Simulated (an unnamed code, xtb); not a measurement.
**Two isomers of C5H12O**

Structure I: `CCCCCO`, a singlet. Structure II: `CCC(C)(C)O`, a singlet. Both are isolated molecules in the gas phase, relaxed with r2SCAN-D4/def2-SVP; each stands in its lowest conformer found.

Problem. Estimate which is lower in electronic energy at CCSD(T)/def2-SVP + ΔMP2/def2-TZVPP, and by roughly how much.

Solution. The CCSD(T)/def2-SVP + ΔMP2/def2-TZVPP calculation puts structure II lower, by 7.2 kcal/mol.

Level by level:

| level | geometry | E(II) − E(I) (kcal/mol) | departure from the last row (kcal/mol) | job, with rough time for the two |
| --- | --- | --- | --- | --- |
| GFN2-xTB | GFN2-xTB | −4.4 | +2.8 | optimisation |
| HF/STO-3G | GFN2-xTB | −2.8 | +4.5 | single point, 0.58 s |
| r2SCAN-D4/def2-SVP//GFN2-xTB | GFN2-xTB | −7.2 | 0.0 | single point, 4.3 s |
| r2SCAN-D4/def2-SVP | r2SCAN-D4/def2-SVP | −7.1 | +0.2 | optimisation, 38 s |
| HF/def2-SVP | r2SCAN-D4/def2-SVP | −3.8 | +3.5 | part of the CCSD(T) run |
| MP2/def2-SVP | r2SCAN-D4/def2-SVP | −7.8 | −0.5 | part of the CCSD(T) run |
| CCSD(T)/def2-SVP | r2SCAN-D4/def2-SVP | −7.2 | 0.0 | single point |
| CCSD(T)/def2-SVP + ΔMP2/def2-TZVPP | r2SCAN-D4/def2-SVP | −7.2 |  | single point, 86 s |

As drawn, both hold the same kinds of bond in the same numbers. Structure I has 1 methyl group, II 3.

The levels shown agree on the order. The largest departure from CCSD(T)/def2-SVP + ΔMP2/def2-TZVPP is that of HF/STO-3G, 4.5 kcal/mol. The last row adds to CCSD(T) the change of the MP2 difference between the two basis sets, here 0.0 kcal/mol.

With thermal terms from frequencies at re-optimised GFN2-xTB minima (ideal gas, soft modes damped towards free rotors, one conformer each, 298.15 K, 1 atm): on the last row, ΔE + ΔZPE = −8.0, ΔH = −7.9, ΔG = −7.4 kcal/mol.

Tabulated enthalpies of formation at 298 K are −294.6 kJ/mol for I (CRC Handbook of Chemistry and Physics) and −329.3 kJ/mol for II (CRC Handbook of Chemistry and Physics), a difference of −8.3 kcal/mol. Calculated less tabulated ΔH, with the same thermal term: GFN2-xTB +3.2, HF/STO-3G +4.8, r2SCAN-D4/def2-SVP//GFN2-xTB +0.4, r2SCAN-D4/def2-SVP +0.5, HF/def2-SVP +3.8, MP2/def2-SVP −0.2, CCSD(T)/def2-SVP +0.4, CCSD(T)/def2-SVP + ΔMP2/def2-TZVPP +0.4 kcal/mol. Handbook values carry no stated uncertainty.

The correlated steps freeze 6 core orbitals. Codes used: unnamed code, xtb 6.7.1; the last row on 2 threads of Intel(R) Xeon(R) Platinum 8375C CPU @ 2.90GHz (Ice Lake) on a shared host.
